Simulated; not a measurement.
Input (B2GP-PLYP/def2-TZVPD):

Input:
```yaml
crystal:
  periodic: [false, false, false]
  atoms:
    - {symbol: O, position_ang: [0.18079969, 1.35809733, -0.27389077]}
    - {symbol: C, position_ang: [0.01481803, 0.05795521, 0.48622585]}
    - {symbol: H, position_ang: [0.27730306, 1.99334323, 0.43466644]}
    - {symbol: C, position_ang: [-1.30430824, -0.50114073, -0.00064997]}
    - {symbol: C, position_ang: [1.12259101, -0.83120874, -0.03526909]}
    - {symbol: H, position_ang: [-1.34571266, -0.63816707, -1.11781867]}
    - {symbol: H, position_ang: [1.09460006, -0.97005936, -1.15262913]}
    - {symbol: H, position_ang: [-2.14719011, 0.14726524, 0.26486815]}
    - {symbol: H, position_ang: [2.11509679, -0.43242283, 0.20406769]}
    - {symbol: H, position_ang: [-1.49493930, -1.48572808, 0.44625857]}
    - {symbol: H, position_ang: [1.05583988, -1.83264425, 0.40987234]}
basis:
  gaussian:
    orbitals: def2-TZVPD
hamiltonian:
  xc: {name: B2GP-PLYP}
total_charge: -1
magnetization: {spin_polarized: false}
correlation: {electrons: outside_noble_gas}
```

Output:

```
Functional definition: B2GP-PLYP
integrals: 0.41 GiB planned
1493 factors; integrals over basis functions are off by at most 8.9e-4 eV
mean field: 1.20 GiB planned
mean field evaluation 1: about -5255.6050 eV, gradient 3.1e1 eV
mean field evaluation 2: about -5255.6388 eV, gradient 3.1e1 eV
mean field evaluation 4: about -5258.0761 eV, gradient 4.5e0 eV
mean field evaluation 8: about -5258.1326 eV, gradient 3.3e-1 eV
mean field evaluation 16: about -5258.1332 eV, gradient 3.4e-4 eV
mean field -5258.13324758 eV, -193.2328327579 hartree, gradient 6.7e-6 eV, S^2 0.000000; 0 other end points of the search recorded, 0 dependent functions left out
4 core orbitals not correlated
reference -5258.13338039 eV, -193.2328376387 hartree; 13, 13 occupied and 197, 197 virtual orbitals, 1493 factors
second order -24.58012659 eV of doubles, -0.00000000 eV of singles
Total energy: -5266.98222597 eV, -193.5580267154 hartree
```
